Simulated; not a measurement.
Reactions of `C=C(O)OC`.

Program: an electronic-structure code. Geometries: PBE0-D4/def2-TZVP. ΔE: electronic, gas phase. CCSD(T)/CBS adds triple-zeta CCSD(T) − MP2 to the extrapolated MP2 energy (def2 sets, frozen cores). This one scheme is used for every species. Functionals use def2-TZVPP. For Mg outer-core shells are correlated without core-valence functions, which leaves a few kJ/mol of doubt a bond. One conformer a species, not always the lowest.

```csv
reaction,CCSD(T)/CBS(def2) (kJ/mol)
`C=C(O)OC` → `OC1COC1`,56
`C=C(O)OC` + `N=S=O` → `CN=S=O` + `C=C(O)O`,-24
`C=C(O)OC` + `[OH][MgH]` → `C[O][MgH]` + `C=C(O)O`,21
`C=C(O)OC` + `FCS` → `C=C(O)SCF` + CH₃OH,?
```

Q: Fill in the missing values. (Best estimate.)

A: The calculation gave: `C=C(O)OC` + `FCS` → `C=C(O)SCF` + CH₃OH: +1.7 kJ/mol.

Largest T1 diagnostic: 0.020, for `N=S=O`.

Wall times of runs on species here: PBE0-D4/def2-TZVP vibrational analysis (7 runs), 4.2 to 82 s each. They ran on 2 to 4 threads of AMD EPYC 7R13 or Arm Neoverse V1 (where recorded). Some shared hosts; development build.
